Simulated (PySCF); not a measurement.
Estimate the missing entries of this data sheet.

Compound: C4H3NO2.
SMILES: `O=C1C=CC(=O)N1`

| property | level | value |
| --- | --- | --- |
| point group of the GFN2-xTB geometry | GFN2-xTB | C2v |
| rotational constants A, B, C of the GFN2-xTB geometry | GFN2-xTB | ? |
| dipole moment | B3LYP/def2-SVPD | ? |
| HOMO energy | B3LYP/def2-SVPD | -7.95 eV |
| LUMO energy | B3LYP/def2-SVPD | -3.16 eV |
| lowest singlet excitation | TDDFT B3LYP/def2-SVPD | 3.43 eV (362 nm, f = 0.000) |
| strongest line among the 8 lowest singlet transitions | TDDFT B3LYP/def2-SVPD | ? |
| lowest triplet excitation (Tamm–Dancoff) | TDA B3LYP/def2-SVPD | ? |
| static isotropic polarisability | B3LYP/def2-SVPD | ? |
| electronic spatial extent ⟨r²⟩ about the centre of nuclear charge | B3LYP/def2-SVPD | ? |

Electronic properties: PySCF, gas phase, density fitting.

Q: The rotational constants A, B, C of the GFN2-xTB geometry?

A: 6.876, 2.389, 1.773 GHz.

Q: Give the strongest line among the 8 lowest singlet transitions.

A: S4 at 5.78 eV (214 nm, f = 0.325).

Q: The dipole moment?

A: 1.72 D.

Q: Give the lowest triplet excitation (Tamm–Dancoff).

A: 3.04 eV.

Q: What is the static isotropic polarisability?

A: 58.7 au.

Q: Give the electronic spatial extent ⟨r²⟩ about the centre of nuclear charge.

A: 632 bohr².

The vertical singlet–triplet gap S1 − T1 is 0.39 eV (TDDFT singlet less Tamm–Dancoff triplet; S1: HOMO→LUMO, weight 0.99; T1: HOMO→LUMO, weight 0.98). The dipole matches unit charges of opposite sign 0.36 Å apart (1 e·Å = 4.8032 D). In wavenumbers S1 is 27700 cm⁻¹ (1 eV = 8065.54 cm⁻¹).

Time and hardware: the TDDFT B3LYP/def2-SVPD run behind this (10 atoms in its input) took 16 s of wall time on one thread (processor not recorded).
